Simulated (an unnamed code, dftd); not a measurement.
Reaction: CH2F2 (SMILES FCF) → CH2F2+ (parent SMILES FCF, doublet) + e-
Each species at its own B3LYP-D3(BJ)/def2-TZVP minimum (unnamed code).

Quantity: adiabatic ionisation energy (0 K, harmonic B3LYP-D3(BJ) zero-point energies), in eV. Open shells are spin-unrestricted; no spin-orbit coupling. Cores are frozen in correlated methods. Rows without X2C or -DK are non-relativistic. CBS(X,Y): correlation extrapolated as X^-3, Hartree-Fock from the larger set. A bracket is a step between two methods taken in the basis named. The functionals are non-relativistic, so their misses hold any scalar relativity. Double hybrids freeze cores in their MP2 part. '+ core + X2C': CCSD(T) terms for core correlation (cc-pwCVTZ) and scalar relativity (cc-pVTZ-DK). The spin of CH2F2+ (parent SMILES FCF, doublet) was assumed, and the state is the lowest solution found for it.

Compared with CCSD(T)/CBS(cc-pVTZ,cc-pVQZ) + [CCSDT(Q) - CCSD(T)]/cc-pVDZ + core + X2C (unnamed code): 12.75 eV.

Costs are rough ratios of core time, to one figure, on one kind of shared machine, summed over the single points of the molecules; atoms, geometries and frequencies are left out. The first row took roughly 10 core seconds; short runs hold start-up time.

```csv
level,program,cost relative to the first row
r2SCAN-D3(BJ)/def2-TZVPD,unnamed code + dftd3,1
r2SCAN/def2-TZVPD,unnamed code,1
r2SCANh-D4/def2-TZVPD,unnamed code + dftd4,1
B2GP-PLYP/def2-TZVPD,unnamed code,2
CCSD(T)/cc-pVTZ,unnamed code,5
CCSDT(Q)/cc-pVDZ,unnamed code,40
```

Q: Among the rows that cost no more than B2GP-PLYP/def2-TZVPD, which comes nearest?

A: B2GP-PLYP/def2-TZVPD.
| level | difference (eV) |
|---|---|
| r2SCAN-D3(BJ)/def2-TZVPD | -0.68 |
| r2SCAN/def2-TZVPD | -0.68 |
| r2SCANh-D4/def2-TZVPD | -0.57 |
| B2GP-PLYP/def2-TZVPD | -0.22 |
| CCSD(T)/cc-pVTZ | -0.20 |
| CCSDT(Q)/cc-pVDZ | -0.53 |
